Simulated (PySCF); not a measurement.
What binds to aluminium trifluoride, and how strongly

Gas-phase complexes of aluminium trifluoride, each in one structure from a short search with a few starts, optimised by PBE0-D3(BJ)/def2-SVPD; other ways of binding may lie lower. Energies in kcal/mol, wB97M-D3(BJ)/def2-SVPD, counterpoise-corrected (PySCF): interaction is complex less parts frozen as they stand in it, binding adds what it costs to deform them. Contacts are written partner···aluminium trifluoride; electrostatic, Pauli and orbital are terms of the uncorrected same energy, whose rest is dispersion or correlation.

Frequency runs check only 4 of the 7 structures; an imaginary mode is left, so that the point isn't a minimum, in the complex with ethylene (38i cm⁻¹).

Task: Order these partners of aluminium trifluoride by binding energy, strongest first: methylamine, ethylene, dimethyl ether, formaldehyde, acetonitrile, dimethyl sulfide, acetylene.

Result: methylamine (-45.2), dimethyl ether (-37.3), acetonitrile (-32.4), dimethyl sulfide (-30.9), formaldehyde (-30.3), ethylene (-17.3), acetylene (-16.9).
```tsv
partner	contact	distance (Å)	binding	interaction	electrostatic	Pauli	orbital
methylamine	N···Al	1.99	-45.2	-52.8	-78.7	62.7	-36.4
dimethyl ether	O···Al	1.90	-37.3	-44.8	-60.4	50.9	-34.8
acetonitrile	N···Al	1.98	-32.4	-39.5	-54.1	47.2	-33.6
dimethyl sulfide	S···Al	2.38	-30.9	-38.0	-50.9	48.3	-34.5
formaldehyde	O···Al	1.95	-30.3	-36.2	-50.2	44.0	-29.8
ethylene	C···Al	2.42	-17.3	-22.4	-29.6	34.6	-26.9
acetylene	C···Al	2.36	-16.9	-21.7	-31.0	35.9	-26.2
```

Run times: 11 timed runs behind this (inputs of 8 to 13 atoms) took 20 s to 24 min of wall time each (median 76 s), on one thread of various AMD EPYC, Arm Neoverse and Intel Xeon processors. The hosts were shared, so the times are rough.
